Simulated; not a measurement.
C3H4S can be A, `CC1=CS1`, or B, `SC1=CC1`.

Gas-phase electronic energies from the program, PBE0-D4/def2-TZVP geometries. CCSD(T)/CBS is the MP2 limit (def2-TZVPP, def2-QZVPP) plus CCSD(T) − MP2 in def2-TZVPP, frozen cores. DFT in def2-TZVPP. B3LYP here is the variant with VWN-RPA as its local correlation; programs differ in this. One conformer a species, not always the lowest.

Which isomer does CCSD(T)/CBS put lower? Give the gap. (An estimate is asked.)

The program gave: A, by 5.2 kcal/mol.

Give E(B) − E(A) in kcal/mol with PBE0-D4, LDA (SPW92), CCSD(T)/def2-SVP, ωB97M-V, CCSD/def2-TZVPP, B3LYP-D4, r2SCAN-D4. (Best estimate.)

The calculation gave: PBE0-D4 2.5, LDA (SPW92) 1.3, CCSD(T)/def2-SVP 0.2, ωB97M-V 3.9, CCSD/def2-TZVPP 3.6, B3LYP-D4 3.8, r2SCAN-D4 2.6. None reverses the order clearly.

Does the order hold for the free energy at 298.15 K (harmonic terms from PBE0-D4)? (Estimate.)

Computed: Yes: G(B) − G(A) = +4.4 kcal/mol, for one conformer each.

Largest T1 diagnostic: 0.011.

At CCSD(T), def2-SVP lies −5.0 kcal/mol from the extrapolated value and def2-TZVPP −1.0 kcal/mol. Leaving LDA and LC-ωPBE aside and taking each functional with its dispersion term where it has one, the values, not all of them listed here, spread over 1.8 kcal/mol, from r2SCAN0-D4 to BLYP-D4. LDA lies −1.4 kcal/mol from PBE without D4.

Wall times of runs on species here (8 atoms): BLYP-D4/def2-TZVPP single point (2 runs), 1.8 to 1.9 s each; B3LYP-D4/def2-TZVPP single point (2 runs), 3.2 to 4.1 s each; wB97M-V/def2-TZVPP single point (2 runs), 9 to 11 s each; PBE0-D4/def2-TZVP vibrational analysis (2 runs), 80 s to 1.7 min each. They ran on 2 threads of Arm Neoverse V1 or Arm Neoverse V2. The hosts were shared, so the times are rough. The program was a development build.
